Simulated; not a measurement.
Results of G0W0@r²SCAN (hard PAW, contour deformation) for zinc-blende MgTe (metastable phase).

The same calculation (at the measured cell, 33.076 Å³/atom) with different numerical settings; throughout: k mesh 2×2×2:

```tsv
run	response cutoff (eV)	empty bands	quasiparticle gap on the mesh (eV)	quasiparticle gap at Γ (eV)	rough time
1	100	276	3.716	3.847	10 core-s
2	150	507	3.799	3.884	30 core-s
3	200	781	3.836	3.904	70 core-s
4	250	1091	3.854	3.914	2 core-min
5	300	1434	3.867	3.922	3 core-min
```

In the column quasiparticle gap on the mesh (eV) the first row differs from the last by -0.151 and the next to last by -0.013.

The last row is no converged limit: other settings stay fixed.

Spin–orbit coupling is not included.
